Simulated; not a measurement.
Reading a saddle point

A first-order saddle point of CH4FNO2, singlet, PBE0-D4/def2-TZVP, with one imaginary mode of 743i cm⁻¹:

H1  (0.216, -1.165, 0.949)
N2  (0.335, -0.928, -0.274)
C3  (-0.024, 0.296, -0.439)
O4  (-0.020, 0.882, -1.623)
O5  (-0.411, 1.024, 0.562)
H6  (-0.346, 0.397, 1.390)
F7  (-0.054, -0.855, 2.036)
H8  (0.627, -1.442, -1.089)
H9  (-0.324, 1.792, -1.511)
(Å)

Basis: def2-TZVPP and def2-QZVPP; cores frozen in the correlated methods. Extrapolation: Hartree–Fock as exp(−7.88 √X), correlation as X^−2.97.

Q: Which contacts change along the imaginary mode, and what lies on either side? (Judge from chemistry; the calculation decides.)

A: Computed: The step is CH₃NO₂ ([NH2][C]([O])[OH]) + HF → CH₃NO₂ ([NH][C]([OH])[OH]) + HF, with the molecules in contact on both sides. Shortening one way: H1–F7, O5–H6; lengthening the same way: H1–N2, H6–F7.
```
 pair  one side (Å)  saddle (Å)  other side (Å)
H1–F7          2.10        1.16            1.01
O5–H6          1.58        1.04            0.99
H1–N2          1.01        1.25            1.49
H6–F7          0.96        1.44            1.71
```

Q: Which side is lower, and how far does the saddle lie above each? (An estimate is asked for; the value comes from the calculation.)

A: The calculation gives: The side with H1–N2, H6–F7 short is lower by 64.2 kJ/mol; the saddle lies 77.1 kJ/mol above it and 12.9 kJ/mol above the other (CCSD(T) at an estimated basis limit (MP2 extrapolated from triple and quadruple zeta, plus CCSD(T) − MP2 in triple zeta); electronic energies).

The T1 diagnostic stays at or below 0.014.

Labels in which every atom is bracketed show which atoms are joined, not bond orders.

For scale, one of the runs: CCSD(T)/def2-TZVPP, 211 basis functions, launched by `dft run in.yaml --threads 4 --pin off --events-out ev --progress --plain --max-ram 9574MiB`. Hardware: 4 CPU threads of an Arm Neoverse V1, shared host. Wall time 89 s; peak host memory 3.4 GiB.
